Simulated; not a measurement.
Input

```yaml
crystal:
  lattice:
    - [-1.9384030004, 1.9413752296, 1.5734660134]
    - [1.9413752296, -1.9384030004, 1.5734660134]
    - [1.9390715471, 1.9390715471, -1.5698631723]
  atoms:
    - { symbol: Pa, position: [0.0, 0.0, 0.0] }
hamiltonian:
  xc: lda
  pseudopotentials:
    kind: paw
    paw:
      Pa: "pseudopotentials/Pa.paw"
basis:
  ecutwfc: 420
  fft_grid_basis: typed
kpoints:
  mp_grid: { grid: [21, 21, 19], shift: [0, 0, 0] }
magnetization:
  spin_polarized: false
scf:
  occupations: { method: fermi_dirac, width: 0.1 }
```

Terminal output

```
Warning: the record states the generating functional pbe (its physics header spells it `PBE`), which answers neither for hamiltonian.xc's functional nor for the lda family's — results may be inconsistent (PPs are generated against a specific XC)
band count auto-derived: 16 (N_el = 13.0; filled up to band 7; 11 by the electrons, moments and atoms)
Engine: dft, aarch64-unknown-linux-gnu
Pseudopotentials: kind: paw
Pseudopotential: Pa, paw, valence charge 13, recommended cutoff 420 eV (normal) 
Functional definition: SPW92
  exchange = slater_x
  correlation = pw_c
Crystal: 1 atoms, lattice volume = 23.693 Å³
Basis set: ecut = 420 eV, 453 PW (Γ)
Bands: 16, of which v1, the nominal top of the filled ones, is band 7 counted from 1 (6 counted from 0)
Symmetry: 4 space group operations
Space group: C2/m (ITA 12), of the structure as read, at distance tolerance 2.9e-5 Å
k-points: 2200 of 8379
Non-local potential: Pa, projectors of the file, l = 0: 3, l = 1: 2, l = 2: 2, l = 3: 3
PAW form: soft (Blöchl's): semilocal exchange-correlation on the pseudo side does not see the compensation charge
PAW frozen core: Pa, regenerated for the run's functional, and the local potential with it (the file was generated under x = pbe(κ = 0.804, μ = 0.2195149727645171), c = pbe(β = 0.06672455060314922))
PAW one-centre angular grid: Pa, 590 points (default); XC on 64 Gauss nodes
Initial density: superposition of atomic densities (neutral atoms: chi_scale 0, normalization atom), corrected by the library's trained network
Initial wavefunctions: pseudopotential atomic-orbital guess
Functional: x = slater, c = lda
SCF iter   1: F=—  HF=-13278.893213 eV  |F-HF|=—  |Δ(HF+E_count)|=         —  Δρ=1.13e-2  dr2=1.03e-2  ethr=1.77e-3  ⟨swp⟩=5.7  Hψ=206399  notcnv=0
SCF iter   2: F=—  HF=-13278.892344 eV  |F-HF|=—  |Δ(HF+E_count)|=   8.69e-4  Δρ=6.22e-3  dr2=2.99e-3  ethr=7.96e-5  ⟨swp⟩=1.0  Hψ=52800  notcnv=0
SCF iter   3: F=—  HF=-13278.892323 eV  |F-HF|=—  |Δ(HF+E_count)|=   2.11e-5  Δρ=5.49e-4  dr2=5.16e-5  ethr=2.30e-5  ⟨swp⟩=1.0  Hψ=35351  notcnv=0
SCF iter   4: F=—  HF=-13278.892307 eV  |F-HF|=—  |Δ(HF+E_count)|=   1.62e-5  Δρ=1.30e-4  dr2=3.04e-6  ethr=3.97e-7  ⟨swp⟩=2.5  Hψ=46758  notcnv=0
iter 5 did not close the SCF: its close was put off for the readings that it lacked (scf_convergence_deferred on its scf_iter line)
SCF iter   5: F=-13278.892306 eV  HF=-13278.892306 eV  |F-HF|=7.29e-9  |Δ(HF+E_count)|=   7.43e-7  Δρ=1.39e-5  dr2=2.91e-8  ethr=2.34e-8  ⟨swp⟩=2.3  Hψ=46586  notcnv=0
SCF iter   6: F=-13278.892306 eV  HF=-13278.892306 eV  |F-HF|=4.71e-10  |Δ(HF+E_count)|=   1.72e-9  Δρ=2.08e-6  dr2=7.39e-10  ethr=2.24e-10  ⟨swp⟩=1.0  Hψ=95025  notcnv=0
SCF 1 converged in 6 iterations: F = -13278.892306 eV  dr2 = 7.39e-10
SCF converged after 6 iterations
Free energy (F): -13278.892306 eV
Harris-Foulkes:  -13278.892306 eV  (|F-HF|=4.71e-10)
Internal energy: -13278.813586 eV  (E = F + TS)
E sigma→0 (E₀):  -13278.852946 eV
Entropy (-TS):   -0.078720 eV (-78.720 meV/atom)
Fermi energy:    20.922610 eV
--- Per-component energies (eV) ---
  E_band       = 73.338823
  E_kinetic    = 253.727912
  E_local      = -265.832760  (includes V_loc(G=0)·N_el)
  E_nonlocal   = 195.303047
  E_hartree    = 88.542818
  E_xc         = -236.096663
  E_vxc        = -181.773261  (∫ρ·V_xc dr)
  E_paw        = -12093.354837  (= ΣΔE_a)
  E_vpaw       = -105.171664  (= ΣTr[D̂ρ^β])
  E_aug_tail   = 0.000004  (compensation charges beyond the density's cutoff)
  E_ewald      = -1221.375304
  E_core_change = 0.272197  (= ΣΔE_core)
  E_smearing   = -0.078720  (= −TS)
  E_closure    = 0.000000  (closes the sum)
  Σ components = -13278.892306   (vs F -13278.892306, Δ=0.00e0)
```

Timing: the run behind this took 14 s of wall time on 4 threads (processor not recorded). The program was a development build.
